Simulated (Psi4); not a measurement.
**BNH2F (SMILES N[B]F) at UB3LYP/def2-TZVP**

Aim: the vertical doublet–quartet gap of BNH2F at UB3LYP/def2-TZVP, from 2 runs. 

The results are computed with Psi4 1.11.

1 further run of the same task is left out (set aside as unsound or not needed).

### Step 1. The system as given

BNH2F: 5 atoms, total charge 0, spin state doublet. SMILES: `N[B]F`. The shape is that of a PBE0-D4/def2-TZVP optimisation. This is one conformer, not always the lowest.

Bond lengths: N1–B2 1.384 Å, B2–F3 1.324 Å, N1–H4 1.003 Å, N1–H5 1.010 Å. Angles: N1–B2–F3 122.6°, B2–N1–H4 122.5°, B2–N1–H5 122.8°, H4–N1–H5 114.7°.

### Step 2. The energy at UB3LYP/def2-TZVP

Contents of bfh2n.in:

```
memory 1600 MB

molecule mol {
  0 2
  N     -0.315200     0.284600    -0.298300
  B      0.256800    -0.904700     0.119300
  F      1.186500    -0.957100     1.060600
  H     -1.019600     0.322000    -1.012000
  H     -0.058500     1.181700     0.088900
  units angstrom
  symmetry c1
}

set {
  basis                def2-TZVP
  reference            uks
  puream               true
  e_convergence        1e-09
  d_convergence        1e-08
  scf_type             pk
  dft_radial_points    99
  dft_spherical_points 590
  maxiter              200
}

result, w = energy('b3lyp', return_wfn=True)
oeprop(w, 'QUADRUPOLE', 'DIPOLE', 'MULLIKEN_CHARGES')
print_variables()
```

Command:

```bash
psi4 -i bfh2n.in -o bfh2n.out -n 1
```

bfh2n.out, cut to the lines that bear on the results:

```text
[...]
  Running in c1 symmetry.
[...]
  Nuclear repulsion =   58.822788592119622
[...]
  Multiplicity = 2
[...]
  Nalpha       = 12
  Nbeta        = 11
[...]
    Number of basis functions: 105
[...]
   @UKS iter   1:  -180.45175785690017   -2.76246e-01   8.56355e-03 ADIIS/DIIS
[...]
   @UKS iter  12:  -180.75921701387469   -8.52651e-12   4.11135e-09 DIIS
[...]
   @S^2 Observed:                7.520210654E-01
[...]
    Orbital Energies [Eh]
    ---------------------
    Alpha Occupied:
       1A    -24.689065     2A    -14.328328     3A     -6.810979
       4A     -1.215658     5A     -0.889840     6A     -0.565907
       7A     -0.532457     8A     -0.510440     9A     -0.461639
      10A     -0.443105    11A     -0.313531    12A     -0.210515
    Alpha Virtual:
      13A      0.017099    14A      0.025018    15A      0.069902
      16A      0.075178    17A      0.134853    18A      0.136225
      19A      0.137888    20A      0.253942    21A      0.303822
      22A      0.364068    23A      0.368753    24A      0.422996
      25A      0.429685    26A      0.459655    27A      0.470249
[...]
  @UKS Final Energy:  -180.75921701387469
   => Energetics <=
    Nuclear Repulsion Energy =             58.8227885921196219
    One-Electron Energy =                -364.5847587108697780
    Two-Electron Energy =                 142.9772815188618722
    DFT Exchange-Correlation Energy =     -17.9745284139864232
    Empirical Dispersion Energy =           0.0000000000000000
    VV10 Nonlocal Energy =                  0.0000000000000000
    Total Energy =                       -180.7592170138746894
[...]
 Multipole Moments:
 ------------------------------------------------------------------------------------
     Multipole            Electronic (a.u.)      Nuclear  (a.u.)        Total (a.u.)
 ------------------------------------------------------------------------------------
 L = 1.  Multiply by 2.5417464519 to convert [e a0] to [Debye]
 Dipole X            :          1.8864714           -2.3631777           -0.4767063
 Dipole Y            :         -2.3905474            3.1622160            0.7716687
 Dipole Z            :          1.5911853           -1.9699293           -0.3787439
 Magnitude           :                                                    0.9829387
 L = 2.  Multiply by 1.3450342976 to convert [e a0^2] to [Debye ang]
 Quadrupole XX       :        -53.7648766           41.1814535          -12.5834231
 Quadrupole XY       :         30.8692031          -31.6418228           -0.7726196
[...]
  Mulliken Charges: (a.u.)
   Center  Symbol    Alpha    Beta     Spin     Total
       1     N     3.67609  3.72756 -0.05147 -0.40365
       2     B     2.89900  1.92821  0.97079  0.17279
       3     F     4.63719  4.60025  0.03694 -0.23745
       4     H     0.37264  0.38047 -0.00782  0.24689
       5     H     0.41507  0.36351  0.05156  0.22142
   Total alpha = 12.00000, Total beta = 11.00000, Total charge = -0.00000
  Variable Map:
  ----------------------------------------------------------------------------
  "CURRENT ENERGY"              =>    -180.759217013875
[...]
```

Run time: 29 s. Hardware: 1 thread of Intel Xeon Platinum 8259CL at 2.50GHz (Skylake/Cascade Lake), shared host; peak memory 0.64 GiB.

### Step 3. The quartet: energy and gradient at UB3LYP/def2-TZVP

Contents of input.inp:

```
memory 1.6 GB

molecule {
  0 4
  N
  B 1 R2
  F 2 R3 1 A3
  H 1 R4 2 A4 3 D4
  H 1 R5 4 A5 2 D5

  R2 = 1.384199
  R3 = 1.324059
  A3 = 122.59094
  R4 = 1.003467
  A4 = 122.45743
  D4 = 179.99105
  R5 = 1.010251
  A5 = 114.6999
  D5 = 179.99318
  symmetry c1
  no_reorient
  no_com
}

set reference uks
set puream true
set e_convergence 1e-09
set d_convergence 1e-08
set scf_type pk
set dft_radial_points 99
set dft_spherical_points 590
set maxiter 200

result, w = gradient("b3lyp/def2-TZVP", return_wfn=True)
oeprop(w, "DIPOLE", "WIBERG_LOWDIN_INDICES", "MAYER_INDICES")
print_variables()
```

Command:

```bash
psi4 -n 1 input.inp input.out
```

input.out, cut to the lines that bear on the results:

```text
[...]
  Running in c1 symmetry.
[...]
  Nuclear repulsion =   58.822805941058739
[...]
  Multiplicity = 4
[...]
  Nalpha       = 13
  Nbeta        = 10
[...]
    Number of basis functions: 105
[...]
   @UKS iter   1:  -180.31519677228377   -1.39684e-01   6.12596e-03 DIIS/ADIIS
[...]
   @UKS iter  13:  -180.50195108306403   -1.04876e-11   7.10707e-09 DIIS
[...]
   @S^2 Observed:                3.754695340E+00
[...]
  @UKS Final Energy:  -180.50195108306403
   => Energetics <=
    Nuclear Repulsion Energy =             58.8228059410587392
    One-Electron Energy =                -363.7810498251191120
    Two-Electron Energy =                 142.4185088323885680
    DFT Exchange-Correlation Energy =     -17.9622160313922166
    Empirical Dispersion Energy =           0.0000000000000000
    VV10 Nonlocal Energy =                  0.0000000000000000
    Total Energy =                       -180.5019510830640286
[...]
  -Total Gradient:
     Atom            X                  Y                   Z
    ------   -----------------  -----------------  -----------------
       1       -0.000006844113     0.010407484566     0.128711711164
       2       -0.000003180939    -0.053945568144    -0.136824795625
       3        0.000003666887     0.039260566797    -0.009571655029
       4        0.000006467026    -0.008204056094     0.005624184233
       5       -0.000000091501     0.012499580831     0.012046732757
[...]
 Multipole Moments:
 ------------------------------------------------------------------------------------
     Multipole            Electronic (a.u.)      Nuclear  (a.u.)        Total (a.u.)
 ------------------------------------------------------------------------------------
 L = 1.  Multiply by 2.5417464519 to convert [e a0] to [Debye]
 Dipole X            :         -0.0000713           -0.0001022           -0.0001734
 Dipole Y            :         -1.0317293            1.0389448            0.0072155
 Dipole Z            :          1.9278565           -4.2878228           -2.3599663
 Magnitude           :                                                    2.3599774
[...]
```

Wall time 40 s (1 thread of Intel Xeon Platinum 8259CL at 2.50GHz (Skylake/Cascade Lake), shared host); peak memory 0.64 GiB.

### Step 4. Summary of results

Level: UB3LYP/def2-TZVP.

| quantity | value |
| --- | --- |
| doublet: total energy | -180.75922 Eh |
| doublet: dipole moment | 2.50 D |
| doublet: HOMO energy (highest over α and β) | -5.73 eV |
| doublet: LUMO energy (lowest over α and β) | -1.78 eV |
| doublet: ⟨S²⟩ | 0.752 |
| quartet: total energy | -180.50195 Eh |
| quartet: dipole moment | 6.00 D |
| quartet: HOMO energy (highest over α and β) | -1.83 eV |
| quartet: ⟨S²⟩ | 3.755 |
| quartet: largest force on an atom | 7.563 eV/Å |
| vertical energy of the quartet above the doublet | 7.001 eV |

At this shape the quartet lies 7.00 eV (161 kcal/mol) above the doublet.
